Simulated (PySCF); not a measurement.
**NO (nitric oxide): USCS-MP2/def2-TZVPPD**

What is the vertical ionisation energy of NO (nitric oxide) at USCS-MP2/def2-TZVPPD? 

The calculation is run with PySCF 2.14.0.

5 further runs of the same task are left out: 2 that didn't finish, 3 set aside as unsound or not needed.

## 1. The molecule

The species is NO (2 atoms), meant as a doublet with charge 0. As SMILES, `[N]=O`. The coordinates come from a PBE0-D4/def2-TZVP relaxation.

Bond lengths: N1–O2 1.140 Å.

## 2. A single-point energy at USCS-MP2/def2-TZVPPD

run.py

```python
from pyscf import gto, scf, mp

mol = gto.M(
    atom='''
N       -0.483620       0.177030      -0.243990
O        0.483620      -0.177030       0.243990
''',
    basis='def2-tzvppd',
    verbose=4,
    max_memory=1860,
    charge=0,
    spin=1,
)

calc0 = scf.UHF(mol)
calc0.conv_tol = 1e-10
calc0.kernel()
if not calc0.converged:
    calc0 = calc0.newton().run(calc0.mo_coeff, calc0.mo_occ)

pt = mp.MP2(calc0, frozen=2).run()
energy = calc0.e_tot + 1.2 * pt.e_corr_os + pt.e_corr_ss / 3
print('E = %.10f Eh' % energy)
```

The run is started by

```sh
OMP_NUM_THREADS=1 python run.py
```

The log of the run:

```text
PySCF version 2.14.0

[INPUT] num. atoms = 2
[INPUT] num. electrons = 15
[INPUT] charge = 0
[INPUT] spin (= nelec alpha-beta = 2S) = 1
[INPUT] symmetry False subgroup None
[INPUT] Mole.unit = angstrom
[INPUT] Symbol           X                Y                Z      unit          X                Y                Z       unit  Magmom
[INPUT]  1 N     -0.483620000000   0.177030000000  -0.243990000000 AA   -0.913909348362   0.334538215832  -0.461074277133 Bohr   0.0
[INPUT]  2 O      0.483620000000  -0.177030000000   0.243990000000 AA    0.913909348362  -0.334538215832   0.461074277133 Bohr   0.0

nuclear repulsion = 26.0003106086879
number of shells = 27
number of NR pGTOs = 107
number of NR cGTOs = 77
basis = def2-tzvppd
ecp = {}

[... 18 lines left out ...]
[... the frontier-level lines of each cycle are left out ...]
[... 72 lines left out ...]
converged SCF energy = -129.304596934011  <S^2> = 0.77911033  2S+1 = 2.0289015
[... 1 line left out ...]
******** <class 'pyscf.mp.ump2.UMP2'> ********
nocc = (np.int64(6), np.int64(5)), nmo = (75, 75)
frozen orbitals 2
E(UMP2) = -129.699694011316  E_corr = -0.395097077304886
E(SCS-UMP2) = -129.688958008014  E_corr = -0.38436107400329
E_corr(same-spin) = -0.103563944726047
E_corr(oppo-spin) = -0.29153313257884
E = -129.6889580080 Eh
```

It took 1.7 s on 1 thread of Arm Neoverse V2, shared host; peak memory 0.16 GiB.

## 3. The singlet cation

input.py

```python
from pyscf import gto, scf, mp

mol = gto.M(
    atom=[
    ('N', (-0.483620, 0.177030, -0.243990)),
    ('O', (0.483620, -0.177030, 0.243990)),
],
    verbose=3,
    max_memory=1860,
    charge=1,
    basis='def2-tzvppd',
)

hf = scf.RHF(mol)
hf.conv_tol = 1e-10
hf.kernel()
if not hf.converged:
    hf = hf.newton().run(hf.mo_coeff, hf.mo_occ)

pt = mp.MP2(hf, frozen=2).run()
e_tot = hf.e_tot + 1.2 * pt.e_corr_os + pt.e_corr_ss / 3
print('Final energy', e_tot)
```

The run is started by

```sh
OMP_NUM_THREADS=1 python input.py
```

The log of the run:

```text
converged SCF energy = -128.936231740158
E(RMP2) = -129.369581033243  E_corr = -0.433349293085745
E(SCS-RMP2) = -129.358087996193  E_corr = -0.421856256035633
Final energy -129.35808799619323
```

Run time: 1.1 s. Hardware: 1 thread of Arm Neoverse V2, shared host; peak memory 0.16 GiB.

## 4. Summary of results

Level: USCS-MP2/def2-TZVPPD, 2 core orbitals frozen.

| quantity | value |
| --- | --- |
| doublet NO: total energy | -129.68896 Eh |
| doublet NO: dipole moment (Hartree–Fock density) | 0.21 D |
| doublet NO: HOMO energy (Hartree–Fock orbitals) (highest over α and β) | -11.51 eV |
| doublet NO: LUMO energy (Hartree–Fock orbitals) (lowest over α and β) | 2.36 eV |
| doublet NO: correlation energy (2 core orbitals frozen) | -384.4 mEh |
| doublet NO: ⟨S²⟩ of the reference determinant | 0.779 |
| singlet cation: total energy | -129.35809 Eh |
| singlet cation: HOMO energy (Hartree–Fock orbitals) | -29.99 eV |
| singlet cation: LUMO energy (Hartree–Fock orbitals) | -8.65 eV |
| singlet cation: HOMO–LUMO gap (Hartree–Fock orbitals) | 21.34 eV |
| singlet cation: correlation energy (2 core orbitals frozen) | -421.9 mEh |
| vertical ionisation energy (to the singlet cation) | 9.003 eV |

What this shows: Removing an electron at fixed nuclei costs 9.00 eV (869 kJ/mol). 
